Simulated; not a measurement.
The input, for the program:

```yaml
crystal:
  periodic: [false, false, false]
  atoms:
    - {symbol: B, position_ang: [0.000000, 0.000000, -1.292047]}
    - {symbol: O, position_ang: [0.000000, 0.000000, -0.019976]}
    - {symbol: H, position_ang: [0.000000, 0.000000, 1.312024]}
basis:
  gaussian: {orbitals: aug-cc-pVTZ}
correlation: {method: fci, electrons: all}
output: {forces: true}
```

```sh
$ dft run in.yaml --threads 1 --pin off --events-out ev --progress --plain --max-ram 2393MiB
```

One thing in this input was set wrong on purpose, beside settings that are merely unusual. What is the gravest fault, and what does the program do?

Too large for memory. How the run ends: out of memory.
```
1314 factors; integrals over basis functions are off by at most 2.4e-7 eV
mean field evaluation 1: about -2720.2354 eV, gradient 3.5e1 eV
mean field evaluation 2: about -2720.2358 eV, gradient 3.5e1 eV
mean field evaluation 4: about -2722.5299 eV, gradient 2.2e0 eV
mean field evaluation 8: about -2722.5573 eV, gradient 1.5e-3 eV
mean field -2722.55726828 eV, -100.0521341938 hartree, gradient 2.3e-6 eV, S^2 0.000000; 0 other end points of the search recorded, 0 dependent functions left out
reference -2722.55726828 eV, -100.0521341938 hartree; 7, 7 occupied and 108, 108 virtual orbitals, 1314 factors
Error: with the densities for the forces the run needs 14.09 GiB of the host's memory, and 2.33 GiB are given
refused for memory
```

Cost: the run behind this (3 atoms in its input) lasted 1.2 s of wall time on one thread of Intel Xeon Platinum 8488C. The machine was shared, and the program was a development build.
